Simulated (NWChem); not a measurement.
# C2F4 (tetrafluoroethylene) at 6 levels

Aim: a comparison of 6 runs (TPSSh/LANL2DZ, TPSSh/MIDI!, TPSSh/MINI, TPSSh/SBKJC-VDZ, TPSSh/DGauss-DZVP, TPSSh/jorge-TZP) of C2F4 (tetrafluoroethylene). 

The results are computed with NWChem 7.3.0.

1 further run of the same task is left out (set aside as unsound or not needed).

### Step 1. The molecule

C2F4 has 6 atoms, charge 0, and is taken as a singlet. SMILES: `FC(F)=C(F)F`. The shape is that of a PBE0-D4/def2-TZVP optimisation.

Bond lengths: F1–C2 1.310 Å, C2–F3 1.310 Å, C2–C4 1.320 Å, C4–F5 1.310 Å, C4–F6 1.310 Å. Angles: F1–C2–F3 113.3°, F1–C2–C4 123.4°, F3–C2–C4 123.4°, C2–C4–F5 123.4°, C2–C4–F6 123.4°, F5–C4–F6 113.3°.

### Step 2. Energy and forces at TPSSh/LANL2DZ (run 1)

mol.nw

```
start mol
title "C2F4"
memory total 2200 mb

geometry units angstroms noautosym nocenter noautoz
 F      1.169200    -1.134500    -0.708000
 C      0.202500    -0.640200     0.025700
 F     -0.337500    -1.520600     0.832300
 C     -0.188400     0.618800    -0.041100
 F      0.351500     1.499300    -0.847600
 F     -1.155200     1.113100     0.692600
end

basis "ao basis" spherical bse
 * library LANL2DZ
end

dft
 xc xctpssh
 grid fine
 convergence energy 1e-08
 iterations 100
 mulliken
 print low
end

task dft gradient
```

Started as:

```bash
$ nwchem mol.nw > mol.out
```

The program printed:

```text
[...]
 d= 0,ls=0.0,diis     1   -475.2946451706 -7.21D+02  4.21D-02  1.40D+00     0.9
[...]
 d= 0,ls=0.0,diis     7   -475.4967122054  1.57D-09  2.89D-06  4.46D-08     3.6
         Total DFT energy =     -475.496712205403
      One electron energy =    -1145.828638063068
           Coulomb energy =      477.500138574907
    Exchange-Corr. energy =      -52.723451193184
 Nuclear repulsion energy =      245.555238475942
[...]
      Total Density - Mulliken Population Analysis
     ---------------------------------------------
    Atom       Charge   Shell Charges
 -----------   ------   -------------------------------------------------------
    1 F    9     9.16   2.00  1.02  0.91  3.95  1.28
    2 C    6     5.68   2.00  0.76  0.13  2.53  0.26
    3 F    9     9.16   2.00  1.02  0.91  3.95  1.28
    4 C    6     5.68   2.00  0.76  0.13  2.53  0.26
    5 F    9     9.16   2.00  1.02  0.91  3.95  1.28
    6 F    9     9.16   2.00  1.02  0.91  3.95  1.28
[...]
                         DFT ENERGY GRADIENTS
    atom               coordinates                        gradient
                 x          y          z           x          y          z
   1 F       2.209468  -2.143894  -1.337926   -0.043376   0.021170   0.033263
   2 C       0.382670  -1.209803   0.048566    0.010811  -0.034729   0.001820
   3 F      -0.637783  -2.873517   1.572819    0.024785   0.038601  -0.036402
   4 C      -0.356024   1.169362  -0.077668   -0.010743   0.034701  -0.001872
   5 F       0.664239   2.833266  -1.601732   -0.024803  -0.038612   0.036423
   6 F      -2.183011   2.103454   1.308824    0.043327  -0.021131  -0.033232
 Task  times  cpu:        4.6s     wall:        4.6s
 Total times  cpu:        4.7s     wall:        4.7s
```

Run time: 5.4 s. Hardware: 1 thread of Intel Xeon 6975P-C (Granite Rapids), shared host; peak memory 0.11 GiB.

### Step 3. Energy and forces at TPSSh/MIDI! (run 2)

a.nw

```
start a
title "C2F4"
memory 2200 mb
geometry units angstrom noautosym nocenter noautoz
  F      1.169200    -1.134500    -0.708000
  C      0.202500    -0.640200     0.025700
  F     -0.337500    -1.520600     0.832300
  C     -0.188400     0.618800    -0.041100
  F      0.351500     1.499300    -0.847600
  F     -1.155200     1.113100     0.692600
end
basis spherical bse
  * library "MIDI!"
end
dft
  xc xctpssh
  mult 1
  grid fine
  convergence energy 1e-08
  maxiter 100
  mulliken
  print low
end
task dft gradient
```

Started as:

```bash
$ nwchem a.nw > a.out
```

The program printed:

```text
[...]
 d= 0,ls=0.0,diis     1   -472.6514053540 -7.18D+02  2.33D-02  1.46D+00     0.6
[...]
 d= 0,ls=0.0,diis     7   -472.8187962865 -1.69D-09  1.38D-06  1.73D-08     3.3
         Total DFT energy =     -472.818796286469
      One electron energy =    -1144.089816297146
           Coulomb energy =      478.167648977525
    Exchange-Corr. energy =      -52.451867442790
 Nuclear repulsion energy =      245.555238475942
[...]
      Total Density - Mulliken Population Analysis
     ---------------------------------------------
    Atom       Charge   Shell Charges
 -----------   ------   -------------------------------------------------------
    1 F    9     9.31   1.99  1.04  0.94  2.41  2.90  0.02
    2 C    6     5.39   1.99  0.82  0.13  1.47  0.98
    3 F    9     9.31   1.99  1.04  0.94  2.41  2.90  0.02
    4 C    6     5.39   1.99  0.82  0.13  1.47  0.98
    5 F    9     9.31   1.99  1.04  0.94  2.41  2.90  0.02
    6 F    9     9.31   1.99  1.04  0.94  2.41  2.90  0.02
[...]
                         DFT ENERGY GRADIENTS
    atom               coordinates                        gradient
                 x          y          z           x          y          z
   1 F       2.209468  -2.143894  -1.337926   -0.020922   0.008041   0.016787
   2 C       0.382670  -1.209803   0.048566    0.001665  -0.005261   0.000254
   3 F      -0.637783  -2.873517   1.572819    0.013190   0.016745  -0.018069
   4 C      -0.356024   1.169362  -0.077668   -0.001589   0.005229  -0.000311
   5 F       0.664239   2.833266  -1.601732   -0.013211  -0.016754   0.018093
   6 F      -2.183011   2.103454   1.308824    0.020867  -0.007999  -0.016753
 Task  times  cpu:        4.5s     wall:        4.5s
 Total times  cpu:        4.5s     wall:        4.5s
```

Wall time 5.1 s (1 thread of Intel Xeon 6975P-C (Granite Rapids), shared host); peak memory 0.11 GiB.

### Step 4. Energy and forces at TPSSh/MINI (run 3)

calc.xyz

```xyz
6
C2F4
F      1.169200    -1.134500    -0.708000
C      0.202500    -0.640200     0.025700
F     -0.337500    -1.520600     0.832300
C     -0.188400     0.618800    -0.041100
F      0.351500     1.499300    -0.847600
F     -1.155200     1.113100     0.692600
```

calc.nw

```
start calc
title "C2F4"
memory stack 880 mb heap 220 mb global 1100 mb

geometry units angstroms noautosym nocenter noautoz
 load calc.xyz
end

basis spherical bse
 * library MINI
end

dft
 xc xctpssh
 grid fine
 convergence energy 1e-08
 maxiter 100
 mulliken
 noprint "final vectors analysis"
end

task dft gradient
```

Started as:

```bash
$ nwchem calc.nw > calc.out
```

The program printed:

```text
[...]
          Wavefunction type:  closed shell.
          No. of atoms     :     6
          No. of electrons :    48
[...]
          Charge           :     0
          Spin multiplicity:     1
[...]
          AO basis - number of functions:    30
[...]
              XC Information
              --------------
                  TPSS hybrid Method XC Functional
                     Hartree-Fock (Exact) Exchange  0.100
                  TPSS metaGGA Exchange Functional  0.900
             TPSS03 metaGGA Correlation Functional  1.000
[...]
 d= 0,ls=0.0,diis     1   -472.0487167139 -7.18D+02  9.42D-02  1.16D+00     0.3
[...]
 d= 0,ls=0.0,diis     7   -472.2656236711 -4.25D-09  1.71D-06  1.27D-09     1.5
         Total DFT energy =     -472.265623671104
      One electron energy =    -1140.265270174305
           Coulomb energy =      474.815372038287
    Exchange-Corr. energy =      -52.370964011028
 Nuclear repulsion energy =      245.555238475943
[...]
      Total Density - Mulliken Population Analysis
     ---------------------------------------------
    Atom       Charge   Shell Charges
 -----------   ------   -------------------------------------------------------
    1 F    9     9.20   2.00  1.95  5.25
    2 C    6     5.61   1.99  0.92  2.70
    3 F    9     9.20   2.00  1.95  5.25
    4 C    6     5.61   1.99  0.92  2.70
    5 F    9     9.20   2.00  1.95  5.25
    6 F    9     9.20   2.00  1.95  5.25
[...]
  wavefunction    = closed shell
                         DFT ENERGY GRADIENTS
    atom               coordinates                        gradient
                 x          y          z           x          y          z
   1 F       2.209468  -2.143894  -1.337926   -0.113827   0.054139   0.087782
   2 C       0.382670  -1.209803   0.048566   -0.008278   0.026790  -0.001466
   3 F      -0.637783  -2.873517   1.572819    0.065883   0.100135  -0.095914
   4 C      -0.356024   1.169362  -0.077668    0.008370  -0.026808   0.001384
   5 F       0.664239   2.833266  -1.601732   -0.065903  -0.100171   0.095941
   6 F      -2.183011   2.103454   1.308824    0.113755  -0.054084  -0.087727
[...]
```

It took 2.5 s on 1 thread of Intel Xeon 6975P-C (Granite Rapids), shared host; peak memory 0.11 GiB.

Runs 4 to 5 aren't shown in full; the table further down has their settings and results.

### Step 5. Energy and forces at TPSSh/jorge-TZP (run 6)

m1.nw

```
start m1
title "C2F4 TPSSh"
memory 2200 mb

geometry units angstroms noautosym nocenter noautoz
  F     1.169200   -1.134500   -0.708000
  C     0.202500   -0.640200    0.025700
  F    -0.337500   -1.520600    0.832300
  C    -0.188400    0.618800   -0.041100
  F     0.351500    1.499300   -0.847600
  F    -1.155200    1.113100    0.692600
end

basis spherical bse
  * library jorge-TZP
end

dft
  xc xctpssh
  grid fine
  convergence energy 1e-08
  maxiter 100
  mulliken
  noprint "final vectors analysis"
end

task dft gradient
```

Started as:

```bash
$ nwchem m1.nw > m1.out
```

The program printed:

```text
[...]
          Wavefunction type:  closed shell.
          No. of atoms     :     6
          No. of electrons :    48
[...]
          Charge           :     0
          Spin multiplicity:     1
[...]
          AO basis - number of functions:   186
[...]
              XC Information
              --------------
                  TPSS hybrid Method XC Functional
                     Hartree-Fock (Exact) Exchange  0.100
                  TPSS metaGGA Exchange Functional  0.900
             TPSS03 metaGGA Correlation Functional  1.000
[...]
 d= 0,ls=0.0,diis     1   -475.5320271581 -7.21D+02  6.75D-03  1.93D+00     6.5
[...]
 d= 0,ls=0.0,diis     8   -475.6999989618  1.46D-09  3.79D-07  2.84D-08    40.4
         Total DFT energy =     -475.699998961774
      One electron energy =    -1147.121608727721
           Coulomb energy =      478.609216130024
    Exchange-Corr. energy =      -52.742844840018
 Nuclear repulsion energy =      245.555238475942
[...]
      Total Density - Mulliken Population Analysis
     ---------------------------------------------
    Atom       Charge   Shell Charges
 -----------   ------   -------------------------------------------------------
    1 F    9     9.16   0.58  1.38  0.24  0.97  0.74  2.27  2.08  0.88  0.00  0.01  0.00
    2 C    6     5.69   0.55  1.41 -0.01  0.76  0.24  1.27  0.98  0.23  0.05  0.19  0.03
    3 F    9     9.16   0.58  1.38  0.24  0.97  0.74  2.27  2.08  0.88  0.00  0.01  0.00
    4 C    6     5.69   0.55  1.41 -0.01  0.76  0.24  1.27  0.98  0.23  0.05  0.19  0.03
    5 F    9     9.16   0.58  1.38  0.24  0.97  0.74  2.27  2.08  0.88  0.00  0.01  0.00
    6 F    9     9.16   0.58  1.38  0.24  0.97  0.74  2.27  2.08  0.88  0.00  0.01  0.00
[...]
  wavefunction    = closed shell
                         DFT ENERGY GRADIENTS
    atom               coordinates                        gradient
                 x          y          z           x          y          z
   1 F       2.209468  -2.143894  -1.337926   -0.007531   0.004014   0.005656
   2 C       0.382670  -1.209803   0.048566    0.001425  -0.004508   0.000223
   3 F      -0.637783  -2.873517   1.572819    0.004092   0.006963  -0.006213
   4 C      -0.356024   1.169362  -0.077668   -0.001365   0.004483  -0.000268
   5 F       0.664239   2.833266  -1.601732   -0.004113  -0.006970   0.006237
   6 F      -2.183011   2.103454   1.308824    0.007492  -0.003982  -0.005634
[...]
```

Wall time 59 s (1 thread of Intel Xeon 6975P-C (Granite Rapids), shared host); peak memory 0.14 GiB.

### Step 6. All runs side by side

| run | level | core potential | energy (Eh) | largest force (eV/Å) | wall time |
| --- | --- | --- | --- | --- | --- |
| 1 | TPSSh/LANL2DZ | – | -475.496712 | 3.014 | 5.4 s |
| 2 | TPSSh/MIDI! | – | -472.818796 | 1.440 | 5.1 s |
| 3 | TPSSh/MINI | – | -472.265624 | 7.898 | 2.5 s |
| 4 | TPSSh/SBKJC-VDZ (core potential) | SBKJC-VDZ | -107.766490 | 3.402 | 6 s |
| 5 | TPSSh/DGauss-DZVP | – | -475.590591 | 0.997 | 9.9 s |
| 6 | TPSSh/jorge-TZP | – | -475.699999 | 0.526 | 59 s |

### Step 7. Summary of results

| quantity | value |
| --- | --- |
| run 6: total energy | -475.70000 Eh |
| run 6: dipole moment | 0.00 D |
| run 6: largest force on an atom | 0.526 eV/Å |

What this shows: Some runs of one species differ in core potentials or relativity; totals across that change don't compare. In run 3 the basis is minimal, so the values are rough. All runs together took 88 s, the longest 59 s.
